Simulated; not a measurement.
Input for the program: U-CCSD(T)/cc-pVTZ on CH, 2S+1 = 2, a point of a bond scan (R = 3.595 Å).

Input:
```yaml
crystal:
  periodic: [false, false, false]
  atoms:
    - {symbol: C, position_ang: [-0.00000000, -0.00000000, -0.16050996]}
    - {symbol: H, position_ang: [0.00000000, 0.00000000, 3.43491314]}
basis:
  gaussian:
    orbitals: cc-pVTZ
magnetization: {spin_polarized: true, initial_magnetization: 1}
correlation: {method: ccsd_t, electrons: outside_noble_gas}
scf: {omitted_lower_state_checks: [cluster_reference]}
```

It printed:

```
WARN dft: RAYON_NUM_THREADS=1 ignored (pool sized by the plan → 1); use --threads N
Functional definition: HF
these checks for a lower state are left out or cut short: cluster_reference
integrals: 0.02 GiB planned
240 factors; integrals over basis functions are off by at most 8.3e-4 eV
mean field: 0.06 GiB planned
mean field evaluation 1: about -1030.0128 eV, gradient 1.5e1 eV
mean field evaluation 2: about -1030.0133 eV, gradient 1.5e1 eV
mean field evaluation 4: about -1034.3671 eV, gradient 3.4e0 eV
mean field evaluation 8: about -1034.3255 eV, gradient 4.1e-1 eV
mean field evaluation 16: about -1039.2411 eV, gradient 7.5e-4 eV
mean field evaluation 32: about -1039.2390 eV, gradient 2.8e-6 eV
mean field evaluation 64: about -1039.2408 eV, gradient 9.6e-2 eV
mean field evaluation 96: about -1038.4002 eV, gradient 4.0e0 eV
mean field evaluation 128: about -1033.7956 eV, gradient 5.1e0 eV
mean field evaluation 160: about -1034.3225 eV, gradient 4.2e-6 eV
mean field -1039.24109729 eV, -38.1914059023 hartree, gradient 2.9e-6 eV, S^2 1.756338; 13 other end points of the search recorded, 0 dependent functions left out
1 core orbitals not correlated
reference -1039.24109729 eV, -38.1914059023 hartree; 3, 2 occupied and 40, 41 virtual orbitals, 240 factors
second order -1.82472368 eV of doubles, -0.00000000 eV of singles
coupled cluster: 0.07 GiB planned
cycle   1  -2.19004684 eV  change   -3.7e-1 eV  update   4.6e-2
cycle   2  -2.36086599 eV  change   -1.7e-1 eV  update   2.0e-2
cycle   3  -2.37578853 eV  change   -1.5e-2 eV  update   5.0e-3
cycle   4  -2.37676075 eV  change   -9.7e-4 eV  update   9.0e-4
cycle   5  -2.37655794 eV  change    2.0e-4 eV  update   3.3e-4
cycle   6  -2.37656614 eV  change   -8.2e-6 eV  update   2.4e-4
cycle   7  -2.37669428 eV  change   -1.3e-4 eV  update   2.1e-4
cycle   8  -2.37657597 eV  change    1.2e-4 eV  update   1.7e-4
cycle   9  -2.37655738 eV  change    1.9e-5 eV  update   1.1e-4
cycle  10  -2.37663816 eV  change   -8.1e-5 eV  update   7.5e-5
cycle  11  -2.37665126 eV  change   -1.3e-5 eV  update   6.1e-5
cycle  12  -2.37660870 eV  change    4.3e-5 eV  update   5.2e-5
cycle  13  -2.37661082 eV  change   -2.1e-6 eV  update   4.1e-5
cycle  14  -2.37664274 eV  change   -3.2e-5 eV  update   1.9e-5
cycle  15  -2.37664207 eV  change    6.6e-7 eV  update   4.7e-6
coupled cluster: 0.07 GiB planned
perturbative correction -0.05577885 eV, -0.0020498349 hartree
Total energy: -1041.67351821 eV, -38.2807957225 hartree
Checks for a lower state left out: cluster_reference
```

The run converged. Its determinant has ⟨S²⟩ = 1.76, a mixture of spin states.

Cost: around 2.0 core-seconds (rough).
